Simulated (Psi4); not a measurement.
**MP2/aug-cc-pVDZ run of C2H5F (SMILES CCF)**

What is the energy change on altering one bond length of C2H5F at MP2/aug-cc-pVDZ? 

The results are computed with Psi4 1.11.

2 further runs of the same task are left out: 2 set aside as unsound or not needed. Runs told in other sessions of the task aren't counted.

## (1) Starting point

The species is C2H5F (8 atoms), meant as a singlet with charge 0. SMILES: `CCF`. The shape is that of a PBE0-D4/def2-TZVP optimisation.

Bond lengths: C1–C2 1.504 Å, C2–F3 1.386 Å, C1–H4 1.093 Å, C1–H5 1.092 Å, C1–H6 1.091 Å, C2–H7 1.094 Å, C2–H8 1.094 Å. Some angles: C1–C2–F3 110.1°, C1–C2–H7 111.6°, C1–C2–H8 111.6°, F3–C2–H7 107.4°, F3–C2–H8 107.4°, C2–C1–H4 109.9°, C2–C1–H5 110.8°, C2–C1–H6 110.8°, H7–C2–H8 108.6°, H4–C1–H5 108.4°.

## (2) A single-point energy at MP2/aug-cc-pVDZ

The input, c2h5f_ase.py:

```python
import numpy as np
from ase.calculators.psi4 import Psi4
from ase import Atoms

mol = Atoms(['C', 'C', 'F', 'H', 'H', 'H', 'H', 'H'], positions=[
    [-0.431700, 0.566900, -0.264600],
    [0.378400, -0.599100, 0.230500],
    [1.663300, -0.186400, 0.546500],
    [-1.443900, 0.237400, -0.512600],
    [0.018600, 0.998500, -1.160400],
    [-0.500300, 1.343000, 0.499800],
    [0.464000, -1.381500, -0.529800],
    [-0.056300, -1.036000, 1.134800],
])
calc = Psi4(atoms=mol, method='mp2', basis='aug-cc-pVDZ', memory='1600MB', num_threads=1, charge=0, multiplicity=1, label='c2h5f', reference='rhf')
calc.psi4.set_options({'puream': True, 'e_convergence': 1e-09, 'd_convergence': 1e-08, 'scf_type': 'pk', 'num_frozen_docc': 3, 'mp2_type': 'conv'})
mol.calc = calc

print(f'energy: {mol.get_potential_energy():.6f} eV')
```

Run with:

```sh
$ python c2h5f_ase.py
```

c2h5f.dat:

```text
[...]
  Running in c1 symmetry.
[...]
  Nuclear repulsion =   79.415969119109718
[...]
  Multiplicity = 1
[...]
  Nalpha       = 13
  Nbeta        = 13
[...]
    Number of basis functions: 114
[...]
   @RHF iter   1:  -178.00950588875929   -5.76460e-01   3.48321e-03 ADIIS/DIIS
[...]
   @RHF iter  11:  -178.10367439542668   -3.55271e-12   3.52936e-09 DIIS
[...]
    Orbital Energies [Eh]
    ---------------------
    Doubly Occupied:
       1A    -26.284668     2A    -11.314480     3A    -11.233583
       4A     -1.588551     5A     -1.037823     6A     -0.863861
       7A     -0.702479     8A     -0.693654     9A     -0.653160
      10A     -0.579147    11A     -0.549488    12A     -0.509422
      13A     -0.494002
[...]
  @RHF Final Energy:  -178.10367439542668
   => Energetics <=
    Nuclear Repulsion Energy =             79.4159691191097181
    One-Electron Energy =                -402.0306506551886514
    Two-Electron Energy =                 144.5110071406522536
    Total Energy =                       -178.1036743954266797
[...]
 Multipole Moments:
 ------------------------------------------------------------------------------------
     Multipole            Electronic (a.u.)      Nuclear  (a.u.)        Total (a.u.)
 ------------------------------------------------------------------------------------
 L = 1.  Multiply by 2.5417464519 to convert [e a0] to [Debye]
 Dipole X            :          4.4962156           -5.2858605           -0.7896448
 Dipole Y            :         -0.7926363            0.6205919           -0.1720444
 Dipole Z            :          1.5697869           -1.7809000           -0.2111131
 Magnitude           :                                                    0.8352886
[...]
	SCS-MP2 Total Energy (a.u.)        :  -178.60460197688903
	SOS-MP2 Total Energy (a.u.)        :  -178.60238210434767
	SCSN-MP2 Total Energy (a.u.)       :  -178.31794737652993
[...]
	SOS-PI-MP2 Total Energy (a.u.)     :  -178.64074423580314
[...]
	MP2 Total Energy (a.u.)            :  -178.60904172197178
[...]
```

Standard output:

```text
energy: -4860.199582 eV
```

Run time: 23 s. Hardware: 1 thread of Intel Xeon Platinum 8259CL at 2.50GHz (Skylake/Cascade Lake), shared host; peak memory 0.88 GiB.

## (3) The distorted shape, same level

The input, input.dat:

```
memory 1600 MB

molecule {
  0 1
  C     -0.656833     0.351117     0.183265
  C      0.153267    -0.814883     0.678365
  F      1.438167    -0.402183     0.994365
  H     -1.669033     0.021617    -0.064735
  H      0.018600     0.998500    -1.160400
  H     -0.725433     1.127217     0.947665
  H      0.238867    -1.597283    -0.081935
  H     -0.281433    -1.251783     1.582665
  units angstrom
  symmetry c1
  no_reorient
  no_com
}

set puream true
set e_convergence 1e-09
set d_convergence 1e-08
set scf_type pk
set num_frozen_docc 3
set mp2_type conv

result, w = energy("mp2/aug-cc-pVDZ", return_wfn=True)
```

Run with:

```sh
$ psi4 input.dat output.dat -n 1
```

output.dat:

```text
[...]
  Running in c1 symmetry.
[...]
  Nuclear repulsion =   77.849467928533969
[...]
  Multiplicity = 1
[...]
  Nalpha       = 13
  Nbeta        = 13
[...]
    Number of basis functions: 114
[...]
   @RHF iter   1:  -177.91187368860034   -7.15366e-01   3.45661e-03 DIIS/ADIIS
[...]
   @RHF iter  11:  -178.02065181404672   -1.02887e-11   6.22064e-09 DIIS
[...]
    Orbital Energies [Eh]
    ---------------------
    Doubly Occupied:
       1A    -26.288732     2A    -11.324860     3A    -11.287843
       4A     -1.592426     5A     -1.036030     6A     -0.854262
       7A     -0.704722     8A     -0.699120     9A     -0.655024
      10A     -0.574667    11A     -0.537455    12A     -0.516790
      13A     -0.428331
[...]
  @RHF Final Energy:  -178.02065181404672
   => Energetics <=
    Nuclear Repulsion Energy =             77.8494679285339686
    One-Electron Energy =                -398.7397161473639926
    Two-Electron Energy =                 142.8695964047833229
    Total Energy =                       -178.0206518140467153
[...]
 Multipole Moments:
 ------------------------------------------------------------------------------------
     Multipole            Electronic (a.u.)      Nuclear  (a.u.)        Total (a.u.)
 ------------------------------------------------------------------------------------
 L = 1.  Multiply by 2.5417464519 to convert [e a0] to [Debye]
 Dipole X            :        -15.0497044           14.1798907           -0.8698137
 Dipole Y            :         13.1044369          -13.4245672           -0.3201303
 Dipole Z            :        -28.9573649           28.9927924            0.0354275
 Magnitude           :                                                    0.9275313
[...]
	SCS-MP2 Total Energy (a.u.)        :  -178.53043739589086
	SOS-MP2 Total Energy (a.u.)        :  -178.48980117441036
	SCSN-MP2 Total Energy (a.u.)       :  -178.23521106346377
[...]
	SOS-PI-MP2 Total Energy (a.u.)     :  -178.56799273447098
[...]
	MP2 Total Energy (a.u.)            :  -178.53351827879126
[...]
```

It took 21 s on 1 thread of Intel Xeon Platinum 8259CL at 2.50GHz (Skylake/Cascade Lake), shared host; peak memory 0.87 GiB.

## (4) Outcome

At MP2/aug-cc-pVDZ, 3 core orbitals frozen:

| quantity | value |
| --- | --- |
| first shape: total energy | -178.60904 Eh |
| first shape: HOMO energy (Hartree–Fock orbitals) | -13.44 eV |
| first shape: LUMO energy (Hartree–Fock orbitals) | 0.97 eV |
| first shape: HOMO–LUMO gap (Hartree–Fock orbitals) | 14.41 eV |
| first shape: correlation energy (3 core orbitals frozen) | -505.4 mEh |
| distorted shape: total energy | -178.53352 Eh |
| distorted shape: HOMO energy (Hartree–Fock orbitals) | -11.66 eV |
| distorted shape: LUMO energy (Hartree–Fock orbitals) | 0.91 eV |
| distorted shape: HOMO–LUMO gap (Hartree–Fock orbitals) | 12.57 eV |
| distorted shape: correlation energy (3 core orbitals frozen) | -512.9 mEh |
| energy change with the C1–H5 bond stretched from 1.092 to 1.637 Å | 2.055 eV |

**Reading.** With the C1–H5 bond stretched from 1.092 to 1.637 Å the energy rises by 2.06 eV (47 kcal/mol). The first shape isn't relaxed at this level, so the change isn't measured from a minimum.
